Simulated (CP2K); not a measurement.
**CH3NO (SMILES CN=O) at DFTB2**

What is the vertical singlet–triplet gap of CH3NO at DFTB2? 

The results are computed with CP2K 2026.2.

1 further run of the same task is left out (set aside as unsound or not needed).

## (1) The structure to begin with

CH3NO has 6 atoms, charge 0, and is taken as a singlet. SMILES: `CN=O`. The coordinates come from a PBE0-D4/def2-TZVP relaxation.

Bond lengths: C1–N2 1.468 Å, N2–O3 1.193 Å, C1–H4 1.094 Å, C1–H5 1.094 Å, C1–H6 1.092 Å. Angles: C1–N2–O3 113.9°, N2–C1–H4 106.8°, N2–C1–H5 106.8°, N2–C1–H6 111.9°, H4–C1–H5 107.0°, H4–C1–H6 112.0°, H5–C1–H6 112.0°.

## (2) The energy at DFTB2

run.inp reads:

```
&FORCE_EVAL
  METHOD Quickstep
  &DFT
    # Quickstep
    &QS
      METHOD DFTB
      EPS_DEFAULT 1.0E-10
      &DFTB
        SELF_CONSISTENT T
        &PARAMETER
          PARAM_FILE_PATH DFTB/scc
          PARAM_FILE_NAME scc_parameter
          UFF_FORCE_FIELD uff_table
        &END PARAMETER
      &END DFTB
    &END QS
    &POISSON
      PERIODIC NONE
      POISSON_SOLVER ANALYTIC
    &END POISSON
    # self-consistent field
    &SCF
      SCF_GUESS ATOMIC
      EPS_SCF 1.0E-07
      MAX_SCF 40
      &OT
        MINIMIZER DIIS
        PRECONDITIONER FULL_ALL
      &END OT
      &OUTER_SCF
        EPS_SCF 1.0E-07
        MAX_SCF 10
      &END OUTER_SCF
    &END SCF
    # extra output
    &PRINT
      &MOMENTS
        PERIODIC F
        REFERENCE COM
        MAX_MOMENT 1
      &END MOMENTS
      &MO_CUBES
        NLUMO 1
        NHOMO -1
        WRITE_CUBE F
      &END MO_CUBES
      &HIRSHFELD OFF
      &END HIRSHFELD
    &END PRINT
  &END DFT
  &SUBSYS
    &CELL
      ABC 18 18 18.4
      PERIODIC NONE
    &END CELL
    &COORD
      C     -0.173320     0.295060    -0.257500
      N     -0.093510    -0.930080     0.547430
      O      0.960290    -1.089300     1.083500
      H     -0.434830    -0.011430    -1.274170
      H     -1.017200     0.873040     0.129410
      H      0.758570     0.862730    -0.228690
    &END COORD
    &TOPOLOGY
      &CENTER_COORDINATES
      &END CENTER_COORDINATES
    &END TOPOLOGY
  &END SUBSYS
&END FORCE_EVAL
&GLOBAL
  PROJECT run
  RUN_TYPE ENERGY
  PRINT_LEVEL MEDIUM
&END GLOBAL
```

Command:

```bash
$ OMP_NUM_THREADS=1 cp2k.psmp -i run.inp > run.out 2>&1
```

Log:

```text
CP2K| version string:                                       CP2K version 2026.2
 CP2K| Input file name                                                   run.inp

 GLOBAL| Basis set file name                                           BASIS_SET
 GLOBAL| Potential file name                                           POTENTIAL
 GLOBAL| Coordinate file name                                      __STD_INPUT__
 GLOBAL| Method name                                                        CP2K
 GLOBAL| Project name                                                        run
 GLOBAL| Run type                                                         ENERGY
 GLOBAL| FFT library                                                       FFTW3
 GLOBAL| Diagonalization library                                       ScaLAPACK
 GLOBAL| Global print level                                               MEDIUM
 GLOBAL| Total number of message passing processes                             1
 GLOBAL| Number of threads for this process                                    1
 GLOBAL| CPU model name                                                  UNKNOWN

 CELL| Volume [angstrom^3]:                                          5961.600000
 CELL| Vector a [angstrom]:      18.000     0.000     0.000   |a| =    18.000000
 CELL| Vector b [angstrom]:       0.000    18.000     0.000   |b| =    18.000000
 CELL| Vector c [angstrom]:       0.000     0.000    18.400   |c| =    18.400000
 CELL| Angle (b,c), alpha [degree]:                                    90.000000
 CELL| Angle (a,c), beta  [degree]:                                    90.000000
 CELL| Angle (a,b), gamma [degree]:                                    90.000000
 CELL| Numerically orthorhombic:                                             YES
 CELL| Periodicity                                                          NONE

 GENERATE|  Preliminary Number of Bonds generated:                             0
 GENERATE|  Achieved consistency in connectivity generation.

 ATOMIC KIND INFORMATION

  1. Atomic kind: C                                     Number of atoms:       1

     AE Potential information for                                         Carbon
       Gaussian exponent of the core charge distribution:               3.373250
       Electronic configuration (s p d ...):                       4   2   0   0

  2. Atomic kind: N                                     Number of atoms:       1

     AE Potential information for                                       Nitrogen
       Gaussian exponent of the core charge distribution:               3.555556
       Electronic configuration (s p d ...):                       4   3   0   0

  3. Atomic kind: O                                     Number of atoms:       1

     AE Potential information for                                         Oxygen
       Gaussian exponent of the core charge distribution:               3.753049
       Electronic configuration (s p d ...):                       4   4   0   0

  4. Atomic kind: H                                     Number of atoms:       3

     AE Potential information for                                       Hydrogen
       Gaussian exponent of the core charge distribution:              12.500000
       Electronic configuration (s p d ...):                       1   0   0   0

 MOLECULE KIND INFORMATION

 All atoms are their own molecule, skipping detailed information

 TOTAL NUMBERS AND MAXIMUM NUMBERS

  Total number of            - Atomic kinds:                                   4
                             - Atoms:                                          6
                             - Shell sets:                                     0
                             - Shells:                                         9
                             - Primitive Cartesian functions:                  0
                             - Cartesian basis functions:                     15
                             - Spherical basis functions:                     15

  Maximum angular momentum of the orbital basis functions:                     1

  LRI_AUX Basis:
  Total number of            - Shell sets:                                     0
                             - Shells:                                         9
                             - Primitive Cartesian functions:                  0
                             - Cartesian basis functions:                     15
                             - Spherical basis functions:                     15
                               Maximum angular momentum                        1

  RI_HXC Basis:
  Total number of            - Shell sets:                                     0
                             - Shells:                                         9
                             - Primitive Cartesian functions:                  0
                             - Cartesian basis functions:                     15
                             - Spherical basis functions:                     15
                               Maximum angular momentum                        1

  AUX_FIT ADMM-Basis:
  Total number of            - Shell sets:                                     0
                             - Shells:                                         9
                             - Primitive Cartesian functions:                  0
                             - Cartesian basis functions:                     15
                             - Spherical basis functions:                     15
                               Maximum angular momentum                        1

  Nuclear Basis:
  Total number of            - Quantum atomic kinds:                           0
                             - Quantum atoms:                                  0
                             - Shell sets:                                     0
                             - Shells:                                         9
                             - Primitive Cartesian functions:                  0
                             - Cartesian basis functions:                     15
                             - Spherical basis functions:                     15
                               Maximum angular momentum                        1

 MODULE QUICKSTEP: ATOMIC COORDINATES IN ANGSTROM

   Atom Kind Element         X             Y             Z       Z(eff)     Mass
      1    1 C     6      8.855135      9.403190      9.037835   4.0000  12.0107
      2    2 N     7      8.934945      8.178050      9.842765   5.0000  14.0067
      3    3 O     8      9.988745      8.018830     10.378835   6.0000  15.9994
      4    4 H     1      8.593625      9.096700      8.021165   1.0000   1.0079
      5    4 H     1      8.011255      9.981170      9.424745   1.0000   1.0079
      6    4 H     1      9.787025      9.970860      9.066645   1.0000   1.0079

 SCF PARAMETERS         Density guess:                                    ATOMIC
                        --------------------------------------------------------
                        max_scf:                                              40
                        max_scf_history:                                       0
                        max_diis:                                              4
                        --------------------------------------------------------
                        eps_scf:                                        1.00E-07
                        eps_scf_history:                                0.00E+00
                        eps_diis:                                       0.00E+00
                        eps_eigval:                                     1.00E-05
                        --------------------------------------------------------
                        level_shift [a.u.]:                             0.000000
                        --------------------------------------------------------
                        Outer loop SCF in use
                        No variables optimised in outer loop
                        eps_scf                                         1.00E-07
                        max_scf                                               10
                        No outer loop optimization
                        step_size                                       5.00E-01

 PW_GRID| Information for grid number                                          1
 PW_GRID| Cutoff [a.u.]                                                      1.0
 PW_GRID| spherical cutoff:                                                   NO
 PW_GRID|   Bounds   1             -7       7                Points:          15
 PW_GRID|   Bounds   2             -7       7                Points:          15
 PW_GRID|   Bounds   3             -7       7                Points:          15
 PW_GRID| Volume element (a.u.^3)   11.92         Volume (a.u.^3)     40230.8715
 PW_GRID| Grid span                                                    FULLSPACE

 POISSON| Solver                                                        ANALYTIC
 POISSON| Periodicity                                                       NONE

 Extrapolation method: initial_guess

 Number of electrons:                                                         18
 Number of occupied orbitals:                                                  9
 Number of molecular orbitals:                                                 9

 Number of orbital functions:                                                 15
 Number of independent orbital functions:                                     15

 SCF WAVEFUNCTION OPTIMIZATION

  ----------------------------------- OT ---------------------------------------
  Minimizer      : DIIS                : direct inversion
                                         in the iterative subspace
                                         using   7 DIIS vectors
                                         safer DIIS on
  Preconditioner : FULL_ALL            : diagonalization, state selective
  Precond_solver : DEFAULT
  stepsize       :    0.15000000                  energy_gap     :    0.08000000
  eps_taylor     :   0.10000E-15                  max_taylor     :             4
  ----------------------------------- OT ---------------------------------------

  Step     Update method      Time    Convergence         Total energy    Change
  ------------------------------------------------------------------------------
     1 OT DIIS     0.15E+00    0.0     0.56159181        -5.8536629812 -5.85E+00
     2 OT DIIS     0.15E+00    0.0     0.45951283        -5.9200536412 -6.64E-02
     3 OT DIIS     0.15E+00    0.0     0.29915562        -7.8480387552 -1.93E+00
     4 OT DIIS     0.15E+00    0.0     0.16680463        -8.0774342895 -2.29E-01
     5 OT DIIS     0.15E+00    0.0     0.14439185        -8.2014078983 -1.24E-01
     6 OT DIIS     0.15E+00    0.0     0.09397270        -8.3298079329 -1.28E-01
     7 OT DIIS     0.15E+00    0.0     0.07339192        -8.4191331576 -8.93E-02
     8 OT DIIS     0.15E+00    0.0     0.06024507        -8.4296206539 -1.05E-02
     9 OT DIIS     0.15E+00    0.0     0.02858714        -8.4559946575 -2.64E-02
    10 OT DIIS     0.15E+00    0.0     0.02662231        -8.4611030285 -5.11E-03
    11 OT DIIS     0.15E+00    0.0     0.02132006        -8.4674347727 -6.33E-03
    12 OT DIIS     0.15E+00    0.0     0.00863874        -8.4691375150 -1.70E-03
    13 OT DIIS     0.15E+00    0.0     0.01156924        -8.4694477102 -3.10E-04
    14 OT DIIS     0.15E+00    0.0     0.00316028        -8.4702314040 -7.84E-04
    15 OT DIIS     0.15E+00    0.0     0.00270375        -8.4704062407 -1.75E-04
    16 OT DIIS     0.15E+00    0.0     0.00239291        -8.4705643155 -1.58E-04
    17 OT DIIS     0.15E+00    0.0     0.00144393        -8.4705913486 -2.70E-05
    18 OT DIIS     0.15E+00    0.0     0.00093281        -8.4706011513 -9.80E-06
    19 OT DIIS     0.15E+00    0.0     0.00031974        -8.4706102884 -9.14E-06
    20 OT DIIS     0.15E+00    0.0     0.00026883        -8.4706109262 -6.38E-07
    21 OT DIIS     0.15E+00    0.0     0.00025162        -8.4706112844 -3.58E-07
    22 OT DIIS     0.15E+00    0.0     0.00009406        -8.4706114867 -2.02E-07
    23 OT DIIS     0.15E+00    0.0     0.00009563        -8.4706115277 -4.11E-08
    24 OT DIIS     0.15E+00    0.0     0.00005925        -8.4706115659 -3.82E-08
    25 OT DIIS     0.15E+00    0.0     0.00003143        -8.4706115810 -1.51E-08
    26 OT DIIS     0.15E+00    0.0     0.00002706        -8.4706115856 -4.58E-09
    27 OT DIIS     0.15E+00    0.0     0.00001657        -8.4706115938 -8.24E-09
    28 OT DIIS     0.15E+00    0.0     0.00001451        -8.4706115999 -6.10E-09
    29 OT DIIS     0.15E+00    0.0     0.00001127        -8.4706116042 -4.25E-09
    30 OT DIIS     0.15E+00    0.0     0.00000843        -8.4706116052 -1.07E-09
    31 OT DIIS     0.15E+00    0.0     0.00000528        -8.4706116060 -7.47E-10
    32 OT DIIS     0.15E+00    0.0     0.00000492        -8.4706116061 -1.13E-10
    33 OT DIIS     0.15E+00    0.0     0.00000280        -8.4706116062 -9.01E-11
    34 OT DIIS     0.15E+00    0.0     0.00000209        -8.4706116062 -2.22E-11
    35 OT DIIS     0.15E+00    0.0     0.00000085        -8.4706116062 -9.80E-12
    36 OT DIIS     0.15E+00    0.0     0.00000055        -8.4706116062 -5.35E-12
    37 OT DIIS     0.15E+00    0.0     0.00000043        -8.4706116062 -1.64E-12
    38 OT DIIS     0.15E+00    0.0     0.00000037        -8.4706116062 -1.65E-12
    39 OT DIIS     0.15E+00    0.0     0.00000024        -8.4706116062 -1.37E-12
    40 OT DIIS     0.15E+00    0.0     0.00000030        -8.4706116062 -4.05E-13

  Leaving inner SCF loop after reaching    40 steps.

  Core Hamiltonian energy:                                     -8.73811924689466
  Repulsive potential energy:                                   0.26105500254674
  Electronic energy:                                            0.00645263812985
  Dispersion energy:                                            0.00000000000000

  Total energy:                                                -8.47061160621807

  outer SCF iter =    1 RMS gradient =   0.30E-06 energy =         -8.4706116062

  ----------------------------------- OT ---------------------------------------
  Minimizer      : DIIS                : direct inversion
                                         in the iterative subspace
                                         using   7 DIIS vectors
                                         safer DIIS on
  Preconditioner : FULL_ALL            : diagonalization, state selective
  Precond_solver : DEFAULT
  stepsize       :    0.15000000                  energy_gap     :    0.08000000
  eps_taylor     :   0.10000E-15                  max_taylor     :             4
  ----------------------------------- OT ---------------------------------------

  Step     Update method      Time    Convergence         Total energy    Change
  ------------------------------------------------------------------------------
     1 OT DIIS     0.15E+00    0.0     0.00000022        -8.4706116062 -7.87E-13
     2 OT DIIS     0.15E+00    0.0     0.00000009        -8.4706116062 -6.95E-13

  *** SCF run converged in     2 steps ***

  Core Hamiltonian energy:                                     -8.73811923808721
  Repulsive potential energy:                                   0.26105500254674
  Electronic energy:                                            0.00645262932092
  Dispersion energy:                                            0.00000000000000

  Total energy:                                                -8.47061160621956

  outer SCF iter =    2 RMS gradient =   0.92E-07 energy =         -8.4706116062
  outer SCF loop converged in   2 iterations or   42 steps

 MULLIKEN POPULATION ANALYSIS

  # Atom   Element   Kind        Atomic population                    Net charge
       1                1                 4.143972                     -0.143972
       2                2                 4.902132                      0.097868
       3                3                 6.191458                     -0.191458
       4                4                 0.920908                      0.079092
       5                4                 0.920948                      0.079052
       6                4                 0.920582                      0.079418
 # Total charge                          18.000000                      0.000000

 TB_DIPOLE| Dipole type                                             non-periodic
 TB_DIPOLE| Ref. Point [Bohr]      17.53430453      16.15568711      18.42682412
 TB_DIPOLE| Moment [a.u.]          -0.42067657       0.40001203      -0.42614152
 TB_DIPOLE| Moment [Debye]         -1.06925307       1.01672908      -1.08314361
 TB_DIPOLE| Derivative [a.u.]       0.00000000       0.00000000       0.00000000

 *** WARNING in qs_scf_post_tb.F:608 :: Printing of MO cube files not ***
 *** implemented for TB methods.                                      ***

 ENERGY| Total FORCE_EVAL ( QS ) energy [hartree]             -8.470611606219556

 MEMORY| Estimated peak process memory [MiB]                                 138

 -------------------------------------------------------------------------------
 ----                             MULTIGRID INFO                            ----
 -------------------------------------------------------------------------------
 total grid count     :             0              cutoff [a.u.]            1.00

 -------------------------------------------------------------------------------
 -                                                                             -
 -                                T I M I N G                                  -
 -                                                                             -
 -------------------------------------------------------------------------------
 SUBROUTINE                       CALLS  ASD         SELF TIME        TOTAL TIME
                                MAXIMUM       AVERAGE  MAXIMUM  AVERAGE  MAXIMUM
 CP2K                                 1  1.0    0.003    0.003    0.408    0.408
 qs_energies                          1  2.0    0.000    0.000    0.353    0.353
 scf_env_do_scf                       1  3.0    0.000    0.000    0.350    0.350
 scf_env_do_scf_inner_loop           42  4.0    0.003    0.003    0.338    0.338
 qs_scf_new_mos                      42  5.0    0.000    0.000    0.316    0.316
 qs_scf_loop_do_ot                   42  6.0    0.000    0.000    0.315    0.315
 ot_scf_mini                         42  7.0    0.000    0.000    0.301    0.301
 dbcsr_multiply_generic             972 10.1    0.018    0.018    0.278    0.278
 ot_mini                             42  8.0    0.000    0.000    0.201    0.201
 qs_ot_get_derivative                42  9.0    0.000    0.000    0.156    0.156
 qs_ot_get_derivative_diag           39 10.0    0.001    0.001    0.116    0.116
 make_m2s                          1944 11.1    0.008    0.008    0.112    0.112
 multiply_cannon                    972 11.1    0.050    0.050    0.082    0.082
 qs_ot_get_p                         44  7.9    0.000    0.000    0.066    0.066
 make_images                       1944 12.1    0.023    0.023    0.062    0.062
 -------------------------------------------------------------------------------

 -------------------------------------------------------------------------------
```

Run time: 0.66 s. Hardware: 1 thread of Arm Neoverse V1, shared host.

(Part 1 of 2 ends here.)
